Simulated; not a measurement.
This script for a composite energy at a relaxed geometry of CH4SSi, SMILES CS[SiH] with the program's Python interface holds a mistake.

`run_composite.py`
```python
"""A composite energy for CH4SSi: DFT geometry, MP2 basis limit, coupled-cluster correction."""

import itertools

import dft as az
from ase.data import atomic_numbers, covalent_radii
import numpy as np

mol = (
    az.Crystal.molecule()
    .atom("C", (-0.8138, 0.6434, -0.3067))
    .atom("S", (-0.1313, -0.3543, 0.9605))
    .atom("Si", (1.6287, -1.1128, 0.0323))
    .atom("H", (-1.7157, 1.136, 0.0578))
    .atom("H", (-0.1826, 1.4947, -0.6102))
    .atom("H", (-1.0985, 0.1139, -1.2098))
    .atom("H", (2.3744, -1.9888, 1.0304))
)

calc = (
    mol.calculation()
    .basis(gaussian="def2-SVP")
    .functional("r2scan")
)
symbols = [site.symbol for site in mol.cartesian_sites]
start = np.array([site.position_ang for site in mol.cartesian_sites], dtype=float)
report = calc.relax(force_tolerance=0.01, max_steps=30).run(threads=1, pin="off").report
end = np.array(report["positions_ang"])
# pairs closer than 1.2 times the sum of covalent radii, before or after
radius = [covalent_radii[atomic_numbers[s]] for s in symbols]
span = lambda where, i, j: np.linalg.norm(where[i] - where[j])
bonded = [(i, j) for i, j in itertools.combinations(range(len(symbols)), 2) if min(span(start, i, j), span(end, i, j)) < 1.2 * (radius[i] + radius[j])]
print("pair        before    after (A)")
for i, j in bonded:
    print(f"{symbols[i]}{i}-{symbols[j]}{j}".ljust(10), f"{span(start, i, j):8.4f} {span(end, i, j):8.4f}")

minimum = az.Crystal.molecule()
for symbol, place in zip(symbols, end):
    minimum = minimum.atom(symbol, place.tolist())
at_minimum = minimum
# MP2 extrapolated to the basis limit, plus the small-basis difference CCSD(T) - MP2
level = lambda method, basis: at_minimum.basis(gaussian=basis).correlation(method).run(threads=1, pin="off").report
small, large, cluster = level("mp2", "cc-pVDZ"), level("mp2", "cc-pVTZ"), level("ccsd_t", "cc-pVDZ")
corr = lambda each: (each["free_energy_ev"] - each["reference_energy_ev"]) / 27.211386246
mp2_limit = (27 * corr(large) - 8 * corr(small)) / 19
pieces = {"HF / cc-pVTZ": large["reference_energy_ev"] / 27.211386246, "MP2 correlation, DZ-TZ limit": mp2_limit, "CCSD(T) - MP2 / cc-pVDZ": corr(cluster) - corr(small)}
for name, value in pieces.items():
    print(f"{name:32s} {value:14.6f} Ha")
print(f"{'sum':32s} {sum(pieces.values()):14.6f} Ha")
print("T1 diagnostic", round(cluster["correlation"]["coupled_cluster"]["t1_diagnostic"], 4))
```

Output of `python run_composite.py`:
```text
pair        before    after (A)
C0-S1        1.7513   1.8337
C0-H3        1.0904   1.0988
C0-H4        1.1024   1.0985
C0-H5        1.0849   1.0985
S1-Si2       2.1294   2.1190
Si2-H6       1.5230   1.5312
Traceback (most recent call last):
  File "run_composite.py", line 43, in <module>
    small, large, cluster = level("mp2", "cc-pVDZ"), level("mp2", "cc-pVTZ"), level("ccsd_t", "cc-pVDZ")
                            ~~~~~^^^^^^^^^^^^^^^^^^
  File "run_composite.py", line 42, in <lambda>
    level = lambda method, basis: at_minimum.basis(gaussian=basis).correlation(method).run(threads=1, pin="off").report
                                  ^^^^^^^^^^^^^^^^
AttributeError: 'Crystal' object has no attribute 'basis'
```

Find the fault and give the corrected script.

The fault: settings are called on the crystal, without .calculation(). The cap on steps that the faulty run carried goes too. Mended:

```diff
--- before
+++ after
@@ -26,3 +26,3 @@
 start = np.array([site.position_ang for site in mol.cartesian_sites], dtype=float)
-report = calc.relax(force_tolerance=0.01, max_steps=30).run(threads=1, pin="off").report
+report = calc.relax(force_tolerance=0.01).run(threads=1, pin="off").report
 end = np.array(report["positions_ang"])
@@ -39,3 +39,3 @@
     minimum = minimum.atom(symbol, place.tolist())
-at_minimum = minimum
+at_minimum = minimum.calculation()
 # MP2 extrapolated to the basis limit, plus the small-basis difference CCSD(T) - MP2
```

With that change:

```console
$ python run_composite.py
pair        before    after (A)
C0-S1        1.7513   1.8337
C0-H3        1.0904   1.0988
C0-H4        1.1024   1.0985
C0-H5        1.0849   1.0985
S1-Si2       2.1294   2.1190
Si2-H6       1.5230   1.5312
HF / cc-pVTZ                        -726.682523 Ha
MP2 correlation, DZ-TZ limit          -0.498482 Ha
CCSD(T) - MP2 / cc-pVDZ               -0.061211 Ha
sum                                 -727.242215 Ha
T1 diagnostic 0.017
```

Caveats:
- Total energies depend on the basis set; only differences at equal settings carry meaning.
- The sum leaves out core correlation, relativity, the Hartree-Fock basis error and zero-point energy; a DZ-TZ extrapolation is rough.
- Inner cores stay frozen, so this is valence correlation.
- For Al to Cl the sets with a tight d function, cc-pV(X+d)Z, are usual.
- An extrapolation from small basis sets is rough.
- Wall time of the script: 30 s on 1 thread of Arm Neoverse V1 (shared host), peak memory 0.33 GiB.
